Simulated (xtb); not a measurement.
xtb input (GFN2-xTB):

```bash
xtb mol.xyz --gfn 2 --sp --chrg -1 --uhf 0
```
mol.xyz:
```
2

O     -0.00000000    -0.00000000    -0.10852476
H      0.00000000     0.00000000     0.86819804
```

End of the output:

```
         :::::::::::::::::::::::::::::::::::::::::::::::::::::
         ::                     SUMMARY                     ::
         :::::::::::::::::::::::::::::::::::::::::::::::::::::
         :: total energy              -4.681667030474 Eh    ::
         :: gradient norm              0.002302112618 Eh/a0 ::
         :: HOMO-LUMO gap             13.303615602191 eV    ::
         ::.................................................::
         :: SCC energy                -4.695958728044 Eh    ::
         :: -> isotropic ES            0.282800589948 Eh    ::
         :: -> anisotropic ES         -0.005895189474 Eh    ::
         :: -> anisotropic XC         -0.001930823613 Eh    ::
         :: -> dispersion             -0.000150978122 Eh    ::
         :: repulsion energy           0.014291697569 Eh    ::
         :: add. restraining           0.000000000000 Eh    ::
         :: total charge              -1.000000000000 e     ::
         :::::::::::::::::::::::::::::::::::::::::::::::::::::

           -------------------------------------------------
          |                Property Printout                |
           -------------------------------------------------

    * Orbital Energies and Occupations

         #    Occupation            Energy/Eh            Energy/eV
      -------------------------------------------------------------
         1        2.0000           -0.2718313              -7.3969
         2        2.0000           -0.1363233              -3.7095
         3        2.0000           -0.0112455              -0.3060
         4        2.0000           -0.0112455              -0.3060 (HOMO)
         5                          0.4776534              12.9976 (LUMO)
      -------------------------------------------------------------
                  HL-Gap            0.4888989 Eh           13.3036 eV
             Fermi-level            0.2332039 Eh            6.3458 eV

     #   Z          covCN         q      C6AA      α(0)
     1   8 O        0.803    -1.027    39.425     8.417
     2   1 H        0.803     0.027     2.680     2.572

 Mol. C6AA /au·bohr⁶  :         62.266230
 Mol. C8AA /au·bohr⁸  :       1142.910152
 Mol. α(0) /au        :         10.988395

Wiberg/Mayer (AO) data.
largest (>0.10) Wiberg bond orders for each atom

 ---------------------------------------------------------------------------
     #   Z sym  total        # sym  WBO       # sym  WBO       # sym  WBO
 ---------------------------------------------------------------------------
     1   8 O    0.999 --     2 H    0.999
     2   1 H    0.999 --     1 O    0.999
 ---------------------------------------------------------------------------

Topologies differ in total number of bonds
Writing topology from bond orders to xtbtopo.mol

molecular dipole:
                 x           y           z       tot (Debye)
 q only:        0.000       0.000       0.255
   full:        0.000       0.000       0.498       1.266
molecular quadrupole (traceless):
                xx          xy          yy          xz          yz          zz
 q only:       -0.014       0.000      -0.014       0.000       0.000       0.029
  q+dip:       -0.055       0.000      -0.055      -0.000      -0.000       0.110
Note: The following floating-point exceptions are signalling: IEEE_DENORMAL
normal termination of xtb
   full:       -0.283       0.000      -0.283      -0.000       0.000       0.566

           -------------------------------------------------
          | TOTAL ENERGY               -4.681667030474 Eh   |
          | GRADIENT NORM               0.002302112618 Eh/α |
          | HOMO-LUMO GAP              13.303615602191 eV   |
           -------------------------------------------------

------------------------------------------------------------------------
------------------------------------------------------------------------
 total:
 SCF:
```

This state (charge -1, singlet) is run at the relaxed geometry of the species with charge 0 and multiplicity 2.
